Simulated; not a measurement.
in.yaml

```yaml
crystal:
  periodic: [false, false, false]
  atoms:
    - {symbol: O, position_ang: [-0.015433, -0.009008, 1.344740]}
    - {symbol: C, position_ang: [-0.016266, -0.025151, 0.176887]}
    - {symbol: P, position_ang: [0.031698, 0.034159, -1.521627]}
basis:
  gaussian: {orbitals: STO-3G}
magnetization: {spin_polarized: true, initial_magnetization: 1}
correlation: {method: bccd, electrons: outside_noble_gas, diis_vectors: 4}
scf: {lower_state_search: off}
output: {forces: true}
```

```sh
$ dft run in.yaml --threads 1 --pin off --events-out ev --progress --plain --max-ram 2393MiB
```

The program prints:

```
these checks for a lower state are left out or cut short: starts, cluster_reference, orbital_swaps, neighbouring_geometries, increment
233 factors; integrals over basis functions are off by at most 2.6e-5 eV
mean field evaluation 1: about -12190.4679 eV, gradient 1.9e1 eV
mean field evaluation 2: about -12190.5062 eV, gradient 1.9e1 eV
mean field evaluation 4: about -12192.6278 eV, gradient 1.7e0 eV
mean field evaluation 8: about -12192.8218 eV, gradient 7.2e-1 eV
mean field evaluation 16: about -12193.0882 eV, gradient 4.1e-2 eV
mean field evaluation 32: about -12193.0886 eV, gradient 2.3e-2 eV
mean field -12193.09191538 eV, -448.0878631155 hartree, gradient 6.6e-10 eV, S^2 1.397030; 1 other end points of the search recorded, 0 dependent functions left out
7 core orbitals not correlated: weight in the atoms' cores, before any rotation towards them, 1.000 or more for the frozen orbitals, at most 0.000 for the correlated occupied ones
reference -12193.09191538 eV, -448.0878631155 hartree; 8, 7 occupied and 4, 5 virtual orbitals, 233 factors
second order -3.19216474 eV of doubles, -0.00000000 eV of singles
cycle   1  -3.65208755 eV  change   -4.6e-1 eV  update   1.3e-1
cycle   2  -4.14299060 eV  change   -4.9e-1 eV  update   8.7e-2
cycle   3  -4.74232566 eV  change   -6.0e-1 eV  update   7.3e-2
cycle   4  -4.41847845 eV  change    3.2e-1 eV  update   4.3e-2
...
cycle  32  -4.49689916 eV  change   -2.3e-8 eV  update   2.3e-8
cycle   1  -4.49689937 eV  update   8.8e-8
cycle   2  -4.49689929 eV  change    8.5e-8 eV  update   5.2e-8
cycle   3  -4.49689932 eV  change   -3.6e-8 eV  update   3.9e-8
cycle   4  -4.49689932 eV  change    5.6e-9 eV  update   3.0e-8
cycle   5  -4.49689931 eV  change    9.0e-9 eV  update   1.5e-8
cycle   6  -4.49689930 eV  change    5.0e-9 eV  update   6.9e-9
cycle   7  -4.49689929 eV  change    7.5e-9 eV  update   4.1e-9
cycle   8  -4.49689929 eV  change    3.8e-9 eV  update   2.3e-9
cycle   9  -4.49689929 eV  change    2.7e-9 eV  update   1.1e-9
the calculation of the forces begins
Total energy: -12197.58881466 eV, -448.2531211162 hartree
Atom 0 at    -0.015433    -0.009008     1.344740 Å, force    -0.045326     0.012732     7.054281 eV/Å
Atom 1 at    -0.016266    -0.025151     0.176887 Å, force     0.148101     0.129831    -9.467612 eV/Å
Atom 2 at     0.031698     0.034159    -1.521627 Å, force    -0.102775    -0.142563     2.413331 eV/Å
Dipole moment:     0.001088     0.000895    -0.074277 e Å
Checks for a lower state left out: starts, cluster_reference, orbital_swaps, neighbouring_geometries, increment
```

Forces (eV/Å):
```
O   -0.045  0.013  7.054
C    0.148  0.130 -9.468
P   -0.103 -0.143  2.413
```

Ran on 1 thread of Arm Neoverse V1, shared host: 0.99 s wall, 0.16 GiB peak host memory.
